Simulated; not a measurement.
Input file:

```yaml
crystal:
  periodic: [false, false, false]
  atoms:
    - {symbol: N, position_ang: [0.600968, 0.300000, -1.503400]}
    - {symbol: Mg, position_ang: [0.300968, 0.000000, -1.503400]}
    - {symbol: H, position_ang: [0.015341, 0.000000, 1.229227]}
basis:
  gaussian: {orbitals: 6-31G}
magnetization: {spin_polarized: false, initial_magnetization: 2}
hamiltonian: {pseudopotentials: {relativity: none}}
correlation: {active_space: {window: {electrons: 8, orbitals: 6}, states: [{multiplicity: 3, weights: [0.5, 1, 1]}], root: 0}}
accuracy: high
scf: {lower_state_search: full}
output: {forces: true}
```

```sh
$ dft run in.yaml --threads 1 --pin off --events-out ev --progress --plain --max-ram 2393MiB
```

**Question.** One thing in this input was set wrong on purpose, beside settings that are merely unusual. What is the gravest fault, and what does the program do?

**Answer.** Atoms on top of each other. How the run ends: converged.
```
507 factors; integrals over basis functions are off by at most 3.1e-9 eV
mean field evaluation 1: about -6476.0032 eV, gradient 3.0e1 eV
mean field evaluation 2: about -6476.2684 eV, gradient 3.0e1 eV
mean field evaluation 4: about -6478.9687 eV, gradient 3.6e0 eV
mean field evaluation 8: about -6479.0316 eV, gradient 1.6e-1 eV
mean field evaluation 16: about -6472.5468 eV, gradient 3.3e-6 eV
mean field evaluation 32: about -6477.5852 eV, gradient 7.7e-5 eV
mean field evaluation 64: about -6471.6816 eV, gradient 5.9e0 eV
mean field evaluation 96: about -6479.0320 eV, gradient 2.2e-1 eV
mean field evaluation 128: about -6478.5039 eV, gradient 1.2e1 eV
mean field -6479.03246154 eV, -238.1000513155 hartree, gradient 2.6e-8 eV, S^2 2.000000; 11 other end points of the search recorded, 0 dependent functions left out
reference -6479.03246154 eV, -238.1000513155 hartree; 11, 9 occupied and 13, 15 virtual orbitals, 507 factors
state -6479.00459292 eV, -238.0990271629 hartree
state -6477.93591406 eV, -238.0597539390 hartree
state -6477.86878940 eV, -238.0572871533 hartree
the calculation of the forces begins
Total energy: -6479.00459292 eV, -238.0990271629 hartree
Atom 0 at     0.600968     0.300000    -1.503400 Å, force  2063.692124  2063.729965     0.362030 eV/Å
Atom 1 at     0.300968     0.000000    -1.503400 Å, force -2063.698781 -2063.769711    -0.678597 eV/Å
Atom 2 at     0.015341     0.000000     1.229227 Å, force     0.006656     0.039745     0.316566 eV/Å
Dipole moment:    -0.142112    -0.149498    -0.070659 e Å
```
Before any correction even the lowest state lies above the reference determinant, by 0.03 eV, so the averaged orbitals or the space serve it badly.

Timing: the run behind this (3 atoms in its input) took 2.4 s of wall time on one thread of Intel Xeon at 2.6 GHz. The host was shared with other jobs. The program was a development build.
